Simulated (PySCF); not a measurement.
Consider ethenylcyclopropane, `C=CC1CC1` (C5H8). Numbering: `[CH2:1]=[CH:2][CH:3]1[CH2:4][CH2:5]1` These are map numbers, not IUPAC locants.

Computed at ωB97X-D3(BJ)/ma-def2-TZVP // PBE0-D3(BJ)/ma-def2-SVP with PySCF (density fitting, grid level 2). Zero-point and thermal terms (298.15 K, 1 bar) come from unscaled PBE0-D3(BJ)/ma-def2-SVP harmonic frequencies, with soft modes damped to free rotors in the entropy.

Question: Rank these of its positions by gas-phase deprotonation enthalpy, most acidic first.
A. C1 (alkene carbon)
B. C2 (alkene carbon)
C. C3 (allylic carbon)

Answer: C (1669 kJ/mol), B (1694 kJ/mol), A (1707 kJ/mol).

Not ranked, since the method can't order them against a listed neighbour: C4 (1708 kJ/mol).

Question: For C4 (methylene carbon), what are ΔE (electronic) and ΔG(298 K) of the loss of the proton?

Answer: ΔE = 1745 and ΔG = 1676 kJ/mol, beside ΔH = 1708 kJ/mol. The product is `C=CC1[CH-]C1`.

Question: Of those listed, which site of deprotonation is favoured in toluene (IEF-PCM), and by how much?

Answer: C3 (allylic carbon), by 14 kJ/mol over C2 (alkene carbon); the gas phase favours the same one.

Caveats: the order of C1 and C4 is undecided: the gaps lie inside the method's error (some 10 kJ/mol, one structure a species); one E/Z form of each vinyl-type anion was tried, and another may lie lower.

The PySCF run behind this (13 atoms in its input) needed 23 min on one thread of Arm Neoverse V2, with a peak memory of 0.81 GiB. The host was shared with other jobs, which can slow a run.
